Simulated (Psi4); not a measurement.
# MP3/6-31G(d) (spherical functions) run of C4H8O (butyraldehyde)

What is the vertical ionisation energy of C4H8O (butyraldehyde) at MP3/6-31G* (spherical functions)? 

Program for the calculation: Psi4 1.11.

2 further runs of the same task are left out: 2 set aside as unsound or not needed.

## (1) The structure to begin with

C4H8O has 13 atoms, charge 0, and is taken as a singlet. SMILES: `CCCC=O`. The coordinates come from a PBE0-D4/def2-TZVP relaxation. This is one conformer, not always the lowest.

Bond lengths: C1–C2 1.520 Å, C2–C3 1.518 Å, C3–C4 1.499 Å, C4–O5 1.201 Å, C1–H6 1.092 Å, C1–H7 1.094 Å, C1–H8 1.091 Å, C2–H9 1.094 Å, C2–H10 1.094 Å, C3–H11 1.099 Å, C3–H12 1.099 Å, C4–H13 1.113 Å. Some angles: C1–C2–C3 113.0°, C2–C3–C4 115.1°, C3–C4–O5 125.2°, C1–C2–H9 109.7°, C1–C2–H10 109.6°, C3–C2–H9 108.7°, C3–C2–H10 108.7°, C2–C1–H6 111.1°, C2–C1–H7 111.1°, C2–C1–H8 111.1°.

## (2) The energy at MP3/6-31G(d) (spherical functions)

Input file run.py:

```python
import psi4

psi4.set_memory(1600000000)
psi4.set_num_threads(1)
psi4.core.set_output_file('c4h8o.out', False)

geom = psi4.geometry("""
0 1
C     -1.358800     0.247600     0.768800
C      0.157400     0.343500     0.817500
C      0.841700    -0.545800    -0.204400
C      0.730100    -0.083300    -1.626300
O      0.239700     0.954200    -1.979300
H     -1.817000     0.888100     1.525300
H     -1.694400    -0.776900     0.955600
H     -1.740200     0.557700    -0.205500
H      0.513100     0.070500     1.815300
H      0.465500     1.378500     0.645000
H      0.464500    -1.576800    -0.164500
H      1.919000    -0.637400    -0.005700
H      1.164600    -0.781200    -2.376600
units angstrom
symmetry c1
""")

psi4.set_options({
    'puream': True,
    'e_convergence': 1e-09,
    'd_convergence': 1e-08,
    'scf_type': 'pk',
    'num_frozen_docc': 5,
    'mp_type': 'conv',
})

e = psi4.energy('mp3/6-31G*')
print(f'total energy {e:.8f} hartree = {e * 27.211386:.5f} eV')
```

Run with:

```
$ python run.py
```

c4h8o.out, cut to the lines that bear on the results:

```text
[...]
  Running in c1 symmetry.
[...]
  Nuclear repulsion =  176.442068377015090
[...]
  Multiplicity = 1
[...]
  Nalpha       = 20
  Nbeta        = 20
[...]
    Number of basis functions: 86
[...]
   @RHF iter   1:  -230.83377835612851   -8.21160e-01   6.00601e-03 DIIS/ADIIS
[...]
   @RHF iter  13:  -230.98419338668580   -2.10321e-12   6.37539e-09 DIIS
[...]
    Orbital Energies [Eh]
    ---------------------
    Doubly Occupied:
       1A    -20.563178     2A    -11.331487     3A    -11.237814
       4A    -11.223507     5A    -11.208368     6A     -1.397367
       7A     -1.081344     8A     -0.973630     9A     -0.848672
      10A     -0.761516    11A     -0.684805    12A     -0.638429
      13A     -0.622259    14A     -0.581340    15A     -0.563276
      16A     -0.518516    17A     -0.494969    18A     -0.481812
      19A     -0.479849    20A     -0.413765
[...]
  @RHF Final Energy:  -230.98419338668580
   => Energetics <=
    Nuclear Repulsion Energy =            176.4420683770150902
    One-Electron Energy =                -662.6407170812160530
    Two-Electron Energy =                 255.2144553175151884
    Total Energy =                       -230.9841933866858028
[...]
 Multipole Moments:
 ------------------------------------------------------------------------------------
     Multipole            Electronic (a.u.)      Nuclear  (a.u.)        Total (a.u.)
 ------------------------------------------------------------------------------------
 L = 1.  Multiply by 2.5417464519 to convert [e a0] to [Debye]
 Dipole X            :          1.8988017           -1.4645418            0.4342599
 Dipole Y            :          1.3682115           -2.2679746           -0.8997631
 Dipole Z            :         -4.9059297            5.4153638            0.5094342
 Magnitude           :                                                    1.1214626
[...]
	SCS-MP2 Total Energy (a.u.)        :  -231.66008164559028
	SOS-MP2 Total Energy (a.u.)        :  -231.65503143659089
[...]
	SOS-PI-MP2 Total Energy (a.u.)     :  -231.70663436350665
[...]
	MP2 Total Energy (a.u.)            :  -231.67018206358901
[...]
	SCS-MP3 Total Energy (a.u.)        :  -231.66890846736817
[...]
	MP3 Total Energy (a.u.)            :  -231.70548935070050
[...]
```

On the terminal:

```text
total energy -231.70548935 hartree = -6305.02751 eV
```

Run time: 7.5 s. Hardware: 1 thread of Intel Xeon Platinum 8488C (Sapphire Rapids), shared host; peak memory 0.52 GiB.

## (3) The doublet cation at the same level

Input file calc.py:

```python
import psi4

psi4.set_memory('1600 MB')
psi4.set_num_threads(1)
psi4.set_output_file('c4h8o.out', False)

molecule = psi4.geometry("""
1 2
C     -2.56775986     0.46789619     1.45282144
C      0.29744289     0.64912092     1.54485111
C      1.59058248    -1.03141252    -0.38626002
C      1.37968904    -0.15741419    -3.07326160
O      0.45296735     1.80317667    -3.74033492
H     -3.43363237     1.67826577     2.88239926
H     -3.20195195    -1.46812823     1.80582228
H     -3.28850140     1.05390026    -0.38833872
H      0.96961847     0.13322569     3.43041983
H      0.87966751     2.60498746     1.21887335
H      0.87777778    -2.97972015    -0.31085995
H      3.62638443    -1.20451143    -0.01077144
H      2.20077504    -1.47625405    -4.49112311
units au
symmetry c1
no_reorient
no_com
""")

options = {'basis': '6-31G*', 'reference': 'uhf', 'puream': True, 'e_convergence': 1e-09, 'd_convergence': 1e-08, 'scf_type': 'pk', 'num_frozen_docc': 5, 'maxiter': 200, 'mp_type': 'conv'}
psi4.set_options(options)

e_tot, wfn = psi4.energy('mp3', return_wfn=True)
print(f'total energy {e_tot:.8f} hartree = {e_tot * 27.211386:.5f} eV')
```

Run with:

```
$ python calc.py
```

c4h8o.out, cut to the lines that bear on the results:

```text
[...]
  Running in c1 symmetry.
[...]
  Nuclear repulsion =  176.442068397594483
[...]
  Multiplicity = 2
[...]
  Nalpha       = 20
  Nbeta        = 19
[...]
    Number of basis functions: 86
[...]
   @UHF iter   1:  -230.48592090778152   -4.73302e-01   5.40567e-03 ADIIS/DIIS
[...]
   @UHF iter  21:  -230.66575167854603   -2.61480e-12   6.25576e-09 DIIS
[...]
   @S^2 Observed:                7.766673605E-01
[...]
  @UHF Final Energy:  -230.66575167854603
   => Energetics <=
    Nuclear Repulsion Energy =            176.4420683975944826
    One-Electron Energy =                -652.4997679163217299
    Two-Electron Energy =                 245.3919478401812171
    Total Energy =                       -230.6657516785460302
  UHF NO Occupations:
  HONO-2 :   18  A 1.9960804
  HONO-1 :   19  A 1.9931868
[...]
 Multipole Moments:
 ------------------------------------------------------------------------------------
     Multipole            Electronic (a.u.)      Nuclear  (a.u.)        Total (a.u.)
 ------------------------------------------------------------------------------------
 L = 1.  Multiply by 2.5417464519 to convert [e a0] to [Debye]
 Dipole X            :         -5.1199799            6.4536036            1.3336237
 Dipole Y            :        -12.8675346           12.3363211           -0.5312135
 Dipole Z            :         26.5679508          -28.5573523           -1.9894015
 Magnitude           :                                                    2.4532546
[...]
	SCS-MP2 Total Energy (a.u.)        :  -231.29278390016498
	SOS-MP2 Total Energy (a.u.)        :  -231.28891706789688
[...]
	SOS-PI-MP2 Total Energy (a.u.)     :  -231.33685286707771
[...]
	MP2 Total Energy (a.u.)            :  -231.30051756470112
[...]
	SCS-MP3 Total Energy (a.u.)        :  -231.30425992185675
[...]
	MP3 Total Energy (a.u.)            :  -231.34642165146826
[...]
```

The script printed:

```text
total energy -231.34642165 hartree = -6295.25678 eV
```

Wall time 13 s (1 thread of Intel Xeon Platinum 8488C (Sapphire Rapids), shared host); peak memory 0.52 GiB.

## (4) Results

At MP3/6-31G* (spherical functions), 5 core orbitals frozen:

| quantity | value |
| --- | --- |
| singlet C4H8O: total energy | -231.70549 Eh |
| singlet C4H8O: HOMO energy (Hartree–Fock orbitals) | -11.26 eV |
| singlet C4H8O: LUMO energy (Hartree–Fock orbitals) | 4.36 eV |
| singlet C4H8O: HOMO–LUMO gap (Hartree–Fock orbitals) | 15.62 eV |
| singlet C4H8O: correlation energy (5 core orbitals frozen) | -721.3 mEh |
| doublet cation: total energy | -231.34642 Eh |
| doublet cation: HOMO energy (Hartree–Fock orbitals) (highest over α and β) | -17.86 eV |
| doublet cation: LUMO energy (Hartree–Fock orbitals) (lowest over α and β) | -6.07 eV |
| doublet cation: correlation energy (5 core orbitals frozen) | -680.7 mEh |
| doublet cation: ⟨S²⟩ of the reference determinant | 0.777 |
| vertical ionisation energy (to the doublet cation) | 9.771 eV |

The vertical ionisation energy comes to 9.77 eV (943 kJ/mol).
